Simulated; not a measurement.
Input (CCSD(T)/aug-cc-pVDZ):

Input:
```yaml
crystal:
  periodic: [false, false, false]
  atoms:
    - {symbol: O, position_ang: [0.82448034, -0.71617835, -0.05253853]}
    - {symbol: C, position_ang: [-0.34237428, -0.21782999, 0.00514315]}
    - {symbol: O, position_ang: [-0.61283652, 1.00175597, 0.05424341]}
    - {symbol: H, position_ang: [1.56965726, -0.07432635, -0.05830396]}
    - {symbol: H, position_ang: [-1.20856211, -0.90331471, 0.01380597]}
basis:
  gaussian:
    orbitals: aug-cc-pVDZ
total_charge: 1
magnetization: {spin_polarized: true, initial_magnetization: 1}
correlation: {method: ccsd_t, electrons: outside_noble_gas}
output: {forces: true}
```

Output:

```
Functional definition: HF
integrals: 0.14 GiB planned
844 factors; integrals over basis functions are off by at most 7.5e-4 eV
mean field: 0.19 GiB planned
mean field evaluation 1: about -5121.7548 eV, gradient 3.5e1 eV
mean field evaluation 2: about -5121.7566 eV, gradient 3.5e1 eV
mean field evaluation 4: about -5127.3684 eV, gradient 4.4e0 eV
mean field evaluation 8: about -5127.7993 eV, gradient 3.4e-1 eV
mean field evaluation 16: about -5125.5333 eV, gradient 2.3e1 eV
mean field evaluation 32: about -5126.6601 eV, gradient 1.0e0 eV
mean field evaluation 64: about -5126.5746 eV, gradient 1.7e-2 eV
mean field evaluation 96: about -5127.2962 eV, gradient 4.3e0 eV
mean field -5127.80401407 eV, -188.4433217666 hartree, gradient 3.8e-6 eV, S^2 0.763324; 6 other end points of the search recorded, 0 dependent functions left out
determinant -5127.80401407 eV, -188.4433217666 hartree, with singles and doubles -5141.05076741 eV, -188.9301309728 hartree
determinant -5126.57457955 eV, -188.3981408813 hartree, with singles and doubles -5139.80946395 eV, -188.8845139122 hartree
3 core orbitals not correlated
reference -5127.80401407 eV, -188.4433217666 hartree; 9, 8 occupied and 75, 76 virtual orbitals, 844 factors
densities: 0.84 GiB planned
second order -12.54861378 eV of doubles, -0.00000000 eV of singles
coupled cluster: 0.58 GiB planned
cycle   1  -13.22212112 eV  change   -4.2e-1 eV  update   2.3e-2
cycle   2  -13.24823382 eV  change   -2.6e-2 eV  update   5.8e-3
cycle   3  -13.25055922 eV  change   -2.3e-3 eV  update   2.8e-3
cycle   4  -13.25260542 eV  change   -2.0e-3 eV  update   1.0e-3
cycle   5  -13.25330328 eV  change   -7.0e-4 eV  update   5.4e-4
cycle   6  -13.25402402 eV  change   -7.2e-4 eV  update   2.6e-4
cycle   7  -13.25414412 eV  change   -1.2e-4 eV  update   1.0e-4
cycle   8  -13.25419920 eV  change   -5.5e-5 eV  update   4.1e-5
cycle   9  -13.25420434 eV  change   -5.1e-6 eV  update   2.2e-5
cycle  10  -13.25420089 eV  change    3.4e-6 eV  update   1.5e-5
cycle  11  -13.25420195 eV  change   -1.1e-6 eV  update   9.3e-6
cycle  12  -13.25419885 eV  change    3.1e-6 eV  update   5.2e-6
cycle  13  -13.25419894 eV  change   -8.4e-8 eV  update   1.9e-6
cycle  14  -13.25419877 eV  change    1.7e-7 eV  update   9.5e-7
cycle  15  -13.25419892 eV  change   -1.5e-7 eV  update   4.5e-7
perturbative correction -0.44274384 eV, -0.0162705361 hartree
the calculation of the forces begins
Total energy: -5141.50095683 eV, -188.9466751290 hartree
Atom 0 at     0.824480    -0.716178    -0.052539 Å, force     0.941164    -0.608188    -0.053199 eV/Å
Atom 1 at    -0.342374    -0.217830     0.005143 Å, force    -0.434614    -0.671463    -0.006253 eV/Å
Atom 2 at    -0.612837     1.001756     0.054243 Å, force    -0.294046     1.304689     0.052694 eV/Å
Atom 3 at     1.569657    -0.074326    -0.058304 Å, force    -0.028652     0.120624     0.004924 eV/Å
Atom 4 at    -1.208562    -0.903315     0.013806 Å, force    -0.183853    -0.145662     0.001833 eV/Å
Dipole moment:     0.032011    -0.079292    -0.003706 e Å
```
